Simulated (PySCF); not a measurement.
**UHF/cc-pVDZ (density fitting with def2-universal-jkfit) run of C4H6N (SMILES [N]=CC1CC1)**

Aim: the vertical ionisation energy of C4H6N at UHF/cc-pVDZ (density fitting with def2-universal-jkfit), from 2 runs. 

The calculation is run with PySCF 2.14.0.

2 further runs of the same task are left out: 2 set aside as unsound or not needed.

**1. The molecule**

C4H6N has 11 atoms, charge 0, and is taken as a doublet. As SMILES, `[N]=CC1CC1`. Geometry: relaxed at GFN2-xTB. This is one conformer, not always the lowest.

Bond lengths: N1–C2 1.223 Å, C2–C3 1.485 Å, C3–C4 1.505 Å, C3–C5 1.505 Å, C4–C5 1.492 Å, C2–H6 1.102 Å, C3–H7 1.082 Å, C4–H8 1.079 Å, C4–H9 1.080 Å, C5–H10 1.079 Å, C5–H11 1.080 Å. Some angles: N1–C2–C3 127.2°, C2–C3–C4 119.0°, C2–C3–C5 119.0°, C4–C3–C5 59.4°, C3–C4–C5 60.3°, C3–C5–C4 60.3°, N1–C2–H6 120.5°, C3–C2–H6 112.3°, C2–C3–H7 113.1°, C4–C3–H7 118.2°.

**2. A single-point energy at UHF/cc-pVDZ (density fitting with def2-universal-jkfit)**

The input, input.py:

```python
from pyscf import gto

system = gto.Mole()
system.atom = '''
N     -1.487196     4.167867     2.565568
C     -1.248599     2.556988     0.926079
C      0.352094     0.254962     1.028635
C     -0.553255    -2.115057    -0.257475
C      1.600050    -0.664428    -1.356464
H     -2.283262     2.719656    -0.873564
H      1.376288     0.068521     2.788404
H     -0.175272    -3.890341     0.672270
H     -2.351537    -2.063165    -1.220725
H      3.486091    -1.423172    -1.196650
H      1.284598     0.388150    -3.076096
'''
system.unit = 'bohr'
system.max_memory = 1860
system.basis = 'cc-pvdz'
system.spin = 1
system.verbose = 3
system.build()

mf = system.UHF()
mf = mf.density_fit(auxbasis='def2-universal-jkfit')
mf.conv_tol = 1e-10
mf.kernel()
if not mf.converged:
    mf = mf.newton().run(mf.mo_coeff, mf.mo_occ)

e_tot = mf.e_tot
print('E = %.10f Eh' % e_tot)
```

On the command line:

```sh
$ OMP_NUM_THREADS=1 python input.py
```

Output:

```text
converged SCF energy = -209.356867561996  <S^2> = 0.87502764  2S+1 = 2.1213464
E = -209.3568675620 Eh
```

It took 3.3 s on 1 thread of Arm Neoverse V1, shared host; peak memory 0.17 GiB.

**3. The singlet cation**

input.py: that of step 2 with these lines changed.

```diff
@@ -16,10 +16,11 @@
 '''
+system.spin = 0
+system.charge = 1
 system.unit = 'bohr'
+system.verbose = 4
+system.basis = 'cc-pvdz'
 system.max_memory = 1860
-system.basis = 'cc-pvdz'
-system.spin = 1
-system.verbose = 3
 system.build()
 
-mf = system.UHF()
+mf = system.RHF()
 mf = mf.density_fit(auxbasis='def2-universal-jkfit')
@@ -31,2 +32,2 @@
 e_tot = mf.e_tot
-print('E = %.10f Eh' % e_tot)
+print('E(%s) = %.9f' % ('HF', e_tot))
```

On the command line:

```sh
$ OMP_NUM_THREADS=1 python input.py
```

Output:

```text
PySCF version 2.14.0

[INPUT] num. atoms = 11
[INPUT] num. electrons = 36
[INPUT] charge = 1
[INPUT] spin (= nelec alpha-beta = 2S) = 0
[INPUT] symmetry False subgroup None
[INPUT] Mole.unit = bohr
[INPUT] Symbol           X                Y                Z      unit          X                Y                Z       unit  Magmom
[INPUT]  1 N     -0.786990231371   2.205540234546   1.357640118666 AA   -1.487196000000   4.167867000000   2.565568000000 Bohr   0.0
[INPUT]  2 C     -0.660730136378   1.353099778196   0.490059902312 AA   -1.248599000000   2.556988000000   0.926079000000 Bohr   0.0
[INPUT]  3 C      0.186320120902   0.134920080051   0.544330200355 AA    0.352094000000   0.254962000000   1.028635000000 Bohr   0.0
[INPUT]  4 C     -0.292769937828  -1.119239964197  -0.136249902382 AA   -0.553255000000  -2.115057000000  -0.257475000000 Bohr   0.0
[INPUT]  5 C      0.846709996333  -0.351600155897  -0.717809836233 AA    1.600050000000  -0.664428000000  -1.356464000000 Bohr   0.0
[INPUT]  6 H     -1.208250216960   1.439179976742  -0.462270161080 AA   -2.283262000000   2.719656000000  -0.873564000000 Bohr   0.0
[INPUT]  7 H      0.728300245263   0.036259751669   1.475559851638 AA    1.376288000000   0.068521000000   2.788404000000 Bohr   0.0
[INPUT]  8 H     -0.092749948112  -2.058679799908   0.355749963585 AA   -0.175272000000  -3.890341000000   0.672270000000 Bohr   0.0
[INPUT]  9 H     -1.244379791035  -1.091779900368  -0.645979850800 AA   -2.351537000000  -2.063165000000  -1.220725000000 Bohr   0.0
[INPUT] 10 H      1.844759912393  -0.753110189619  -0.633239909447 AA    3.486091000000  -1.423172000000  -1.196650000000 Bohr   0.0
[INPUT] 11 H      0.679779986793   0.205400134419  -1.627799901802 AA    1.284598000000   0.388150000000  -3.076096000000 Bohr   0.0

nuclear repulsion = 156.16101476283
number of shells = 43
number of NR pGTOs = 172
number of NR cGTOs = 100
basis = cc-pvdz
ecp = {}

******** <class 'pyscf.df.df_jk.DFRHF'> ********
method = DFRHF
initial guess = minao
damping factor = 0
level_shift factor = 0
DIIS = <class 'pyscf.scf.diis.CDIIS'>
diis_start_cycle = 1
diis_space = 8
diis_damp = 0
SCF conv_tol = 1e-10
SCF conv_tol_grad = None
SCF max_cycles = 50
direct_scf = False
Set gradient conv threshold to 1e-05
Initial guess from minao.
******** <class 'pyscf.df.df.DF'> ********
auxbasis = def2-universal-jkfit
init E= -210.48681753395
  HOMO = -0.282155944091503  LUMO = -0.171209672401933  gap/eV = 3.01900
cycle= 1 E= -208.877141911271  delta_E= 1.61  |g|= 0.599  |ddm|= 3.03
  HOMO = -0.699622322805419  LUMO = -0.360481340013763  gap/eV = 9.22850
cycle= 2 E= -208.99054953627  delta_E= -0.113  |g|= 0.261  |ddm|= 0.804
  HOMO = -0.639972746030867  LUMO = -0.277697613680052  gap/eV = 9.85801
cycle= 3 E= -209.008696883471  delta_E= -0.0181  |g|= 0.0955  |ddm|= 0.231
  HOMO = -0.646342644235194  LUMO = -0.250342969839791  gap/eV = 10.77570
cycle= 4 E= -209.012860332314  delta_E= -0.00416  |g|= 0.0435  |ddm|= 0.107
  HOMO = -0.645202448829337  LUMO = -0.254900151774874  gap/eV = 10.62067
cycle= 5 E= -209.014084472132  delta_E= -0.00122  |g|= 0.016  |ddm|= 0.0596
  HOMO = -0.646809175848506  LUMO = -0.250603481608539  gap/eV = 10.78131
cycle= 6 E= -209.014447785348  delta_E= -0.000363  |g|= 0.00605  |ddm|= 0.0391
  HOMO = -0.646132039122331  LUMO = -0.249818687533883  gap/eV = 10.78424
cycle= 7 E= -209.014494422458  delta_E= -4.66e-05  |g|= 0.00228  |ddm|= 0.0151
  HOMO = -0.646329982790265  LUMO = -0.249408386447721  gap/eV = 10.80079
cycle= 8 E= -209.014499654382  delta_E= -5.23e-06  |g|= 0.0006  |ddm|= 0.00606
  HOMO = -0.646280403397552  LUMO = -0.249370627003343  gap/eV = 10.80047
cycle= 9 E= -209.014499931147  delta_E= -2.77e-07  |g|= 0.000182  |ddm|= 0.0014
  HOMO = -0.646318387709971  LUMO = -0.249353557625566  gap/eV = 10.80196
cycle= 10 E= -209.014499958781  delta_E= -2.76e-08  |g|= 9.52e-05  |ddm|= 0.000313
  HOMO = -0.64630778383799  LUMO = -0.249351479657405  gap/eV = 10.80173
cycle= 11 E= -209.014499970199  delta_E= -1.14e-08  |g|= 5.16e-05  |ddm|= 0.000199
  HOMO = -0.646311343515737  LUMO = -0.24935020054584  gap/eV = 10.80186
cycle= 12 E= -209.014499974828  delta_E= -4.63e-09  |g|= 1.84e-05  |ddm|= 0.000158
  HOMO = -0.646310025320432  LUMO = -0.249351561158346  gap/eV = 10.80179
cycle= 13 E= -209.014499975355  delta_E= -5.27e-10  |g|= 5.39e-06  |ddm|= 6.43e-05
  HOMO = -0.646309250083839  LUMO = -0.249352483603686  gap/eV = 10.80174
cycle= 14 E= -209.014499975373  delta_E= -1.77e-11  |g|= 2.01e-06  |ddm|= 1.19e-05
  HOMO = -0.646309463808771  LUMO = -0.249352318635164  gap/eV = 10.80175
Extra cycle  E= -209.014499975373  delta_E= -8.53e-13  |g|= 1.36e-06  |ddm|= 2.62e-06
converged SCF energy = -209.014499975373
E(HF) = -209.014499975
```

It took 1.7 s on 1 thread of Arm Neoverse V1, shared host; peak memory 0.16 GiB.

**4. Results**

Level: UHF/cc-pVDZ (density fitting with def2-universal-jkfit).

| quantity | value |
| --- | --- |
| doublet C4H6N: total energy | -209.35687 Eh |
| doublet C4H6N: dipole moment | 3.02 D |
| doublet C4H6N: HOMO energy (highest over α and β) | -10.54 eV |
| doublet C4H6N: LUMO energy (lowest over α and β) | 3.53 eV |
| doublet C4H6N: ⟨S²⟩ | 0.875 |
| singlet cation: total energy | -209.01450 Eh |
| singlet cation: HOMO energy | -17.59 eV |
| singlet cation: LUMO energy | -6.79 eV |
| singlet cation: HOMO–LUMO gap | 10.80 eV |
| vertical ionisation energy (to the singlet cation) | 9.316 eV |

The vertical ionisation energy comes to 9.32 eV (899 kJ/mol). Only the singlet of the ionised species was computed; a triplet could lie lower. ⟨S²⟩ (doublet C4H6N) is 0.88 where a pure doublet has 0.75: the reference is spin-contaminated.
